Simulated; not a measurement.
Cost and result for the atomization energy of `CCOC(O)F` (13 atoms, 12 bonds).

Z-matrix (Å, degrees):
```
C
C 1 1.513
H 1 1.090 2 111.6
H 1 1.093 2 109.6 3 120.1
H 1 1.092 2 110.4 3 -120.9
O 2 1.422 1 113.6 3 65.2
H 2 1.092 1 110.4 3 -177.2
H 2 1.098 1 110.7 3 -58.3
C 6 1.371 2 115.5 1 -84.3
O 9 1.370 6 114.1 2 82.1
F 9 1.364 6 105.2 2 -157.7
H 9 1.096 6 112.4 2 -39.9
H 10 0.965 9 107.6 6 49.5
```

The species carries charge 0 and has multiplicity 1. The structure was optimised at the PBE0-D4/def2-TZVP level. It is one conformer, not always the lowest. Program: an electronic-structure code. All runs use 2 threads of an AMD EPYC 7R13 on a shared host and a share of an NVIDIA H100 80 GB. Times are those of one run each, without the atoms' runs, and a repeat can differ threefold. Electronic energies, without spin–orbit coupling; frozen cores. CCSD(T)/CBS adds CCSD(T) − MP2 in def2-TZVPP to the MP2 limit, and its time is that of the two runs behind it. T1 = 0.011. B3LYP takes the VWN-RPA correlation (the form of Gaussian; ORCA's B3LYP/G).

CCSD(T)/CBS is a level of theory with its own doubt, some kJ/mol a heavy atom from the limit and from the frozen cores, so smaller differences don't rank the functionals.

| level | functions | wall time |
| --- | --- | --- |
| PBE0-D4/def2-TZVPP | 284 | 1.4 s |
| PBE-D4/def2-TZVPP (with forces) | 284 | 1.5 s |
| B3LYP-D4/def2-TZVPP (with forces) | 284 | 1.8 s |
| B2PLYP/def2-TZVPP | 284 | 2 s |
| r2SCAN-D4/def2-TZVPP (with forces) | 284 | 2 s |
| ωB97X-V/def2-TZVPP | 284 | 2.1 s |
| ωB97M-V/def2-TZVPP (with forces) | 284 | 2.2 s |
| MP2/def2-QZVPP | 552 | 2.7 s |
| CCSD(T)/def2-TZVPP | 284 | 3.7 s |
| CCSD(T)/CBS(def2) | – | 6.4 s |

(1) What atomization energy does each give, and how far from CCSD(T)/CBS? (Best estimate.)

Results:

(1) The calculation gave: 
```json
{"level": "PBE0-D4/def2-TZVPP", "atomization (kJ/mol)": "5129.0", "difference from CCSD(T)/CBS": "13.3", "per bond": "1.1"}
{"level": "PBE-D4/def2-TZVPP (with forces)", "atomization (kJ/mol)": "5254.8", "difference from CCSD(T)/CBS": "139.1", "per bond": "11.6"}
{"level": "B3LYP-D4/def2-TZVPP (with forces)", "atomization (kJ/mol)": "5100.6", "difference from CCSD(T)/CBS": "-15.1", "per bond": "-1.3"}
{"level": "B2PLYP/def2-TZVPP", "atomization (kJ/mol)": "5057.4", "difference from CCSD(T)/CBS": "-58.3", "per bond": "-4.9"}
{"level": "r2SCAN-D4/def2-TZVPP (with forces)", "atomization (kJ/mol)": "5128.4", "difference from CCSD(T)/CBS": "12.7", "per bond": "1.1"}
{"level": "ωB97X-V/def2-TZVPP", "atomization (kJ/mol)": "5123.4", "difference from CCSD(T)/CBS": "7.7", "per bond": "0.6"}
{"level": "ωB97M-V/def2-TZVPP (with forces)", "atomization (kJ/mol)": "5130.4", "difference from CCSD(T)/CBS": "14.7", "per bond": "1.2"}
{"level": "MP2/def2-QZVPP", "atomization (kJ/mol)": "5173.2", "difference from CCSD(T)/CBS": "57.5", "per bond": "4.8"}
{"level": "CCSD(T)/def2-TZVPP", "atomization (kJ/mol)": "4986.7", "difference from CCSD(T)/CBS": "-129.0", "per bond": "-10.7"}
{"level": "CCSD(T)/CBS(def2)", "atomization (kJ/mol)": "5115.7", "difference from CCSD(T)/CBS": "0.0", "per bond": "0.0"}
```

The D4 term adds +33.6 kJ/mol with B3LYP and +17.8 kJ/mol with PBE0; it sums over pairs of atoms, weighted by their polarisabilities, and B3LYP, whose exchange is more repulsive, gets the larger term. From PBE to PBE0 (25 % exact exchange), in def2-TZVPP and without D4, the atomization energy moves by −122.3 kJ/mol: exact exchange takes away binding that semilocal exchange gives to molecules. In def2-TZVPP, CCSD(T) changes the Hartree–Fock value by +1356.4 kJ/mol (the triples alone add +81.0 kJ/mol) and MP2 changes it by +1467.1 kJ/mol; breaking electron pairs costs correlation energy, which Hartree–Fock lacks.
